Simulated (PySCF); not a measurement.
Here is a job for PySCF.
```python
from pyscf import gto, scf, dft

mol = gto.Mole()
mol.atom = '''
    C     0.020264    0.758340    0.007480
    C    -0.020264   -0.758340   -0.007480
    O     1.039602    1.385374    0.031588
    H    -0.979080    1.228412   -0.005972
    O    -1.039602   -1.385374   -0.031588
    H     0.979080   -1.228412    0.005972
'''
mol.basis = 'sto-3g'
mol.charge = 1
mol.spin = 3
mol.verbose = 4
mol.build()

mf = dft.ROKS(mol)
mf.xc = 'pbe'
mf.kernel()
mf.analyze()
```

Q: What does this run give for the nuclear repulsion energy, number of basis functions, <S^2>, total energy?

A: 
```yaml
nuclear_repulsion_energy: 102.2268 Eh
number_of_basis_functions: 22
"<S^2>": 3.750
total_energy: -224.124098 Ha
```

These values belong to the state on which the SCF converged, which isn't shown to be the lowest.
